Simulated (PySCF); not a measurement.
Gas-phase reaction: 4 (CH₃)₃Si → i-Si₄H₁₀ + 2 C₂H₅ + 2 C₄H₈ (1-butene)

Computed with PySCF and rigid-rotor harmonic-oscillator thermochemistry at 1 bar. S°(298 K) at PBE0/def2-TZVP differs from the NASA 1993 table for C₂H₅ (+9 J/mol/K), C₄H₈ (1-butene) (-15 J/mol/K); whether the harmonic model or the table's entry is off was not settled. † marks an energy on the PBE0/def2-TZVP geometry and frequencies; other levels use their own. MP2 and CCSD(T) freeze the core. 6-31G* has spherical d functions here. Open shells (unrestricted): (CH₃)₃Si (multiplicity 2), C₂H₅ (multiplicity 2); the rest are closed-shell singlets. B3LYP is the form with VWN-RPA correlation. (CH₃)₃Si: computed as isolated molecules; such fragments, hydroxides, amides, oligomers or adducts are transient or little studied in the gas. MP2 isn't extrapolated to the basis-set limit; its ΔH°(298 K) is 252.2 kJ in def2-SVP and 333.0 kJ in def2-TZVPP. CCSD(T) isn't extrapolated to the basis-set limit. The harmonic model lacks anharmonicity and excited electronic states, which grow with temperature; levels with a mode under 35 cm⁻¹ are left out. Internal rotation in (CH₃)₃Si, i-Si₄H₁₀, C₂H₅, C₄H₈ (1-butene) is treated as a harmonic vibration of one conformer, which makes the entropy rough.

ΔH° and ΔS° at 298 K: B3LYP/6-31G* 218 kJ, 153 J/K; B3LYP/def2-TZVP† 247 kJ, 157 J/K; CCSD(T)/def2-SVP† 181 kJ, 157 J/K; HF/def2-TZVP† 234 kJ, 157 J/K; MP2/def2-TZVPP† 333 kJ, 157 J/K.

Q: With the heat capacities included, give log10 K (1 bar) at 500, 800, 1400, 1800, 2000 K from B3LYP/6-31G*, B3LYP/def2-TZVP†, CCSD(T)/def2-SVP†, HF/def2-TZVP†, MP2/def2-TZVPP†.

A: 
```
T (K)  B3LYP/6-31G*  B3LYP/def2-TZVP†  CCSD(T)/def2-SVP†  HF/def2-TZVP†  MP2/def2-TZVPP†
-----  ------------  ----------------  -----------------  -------------  ---------------
500           -14.9             -17.7              -10.8          -16.4            -26.7
800            -6.5              -8.2               -3.9           -7.4            -13.9
1400           -0.6              -1.6                0.9           -1.1             -4.8
1800            1.2               0.4                2.4            0.8             -2.1
2000            1.8               1.1                2.8            1.4             -1.1
```
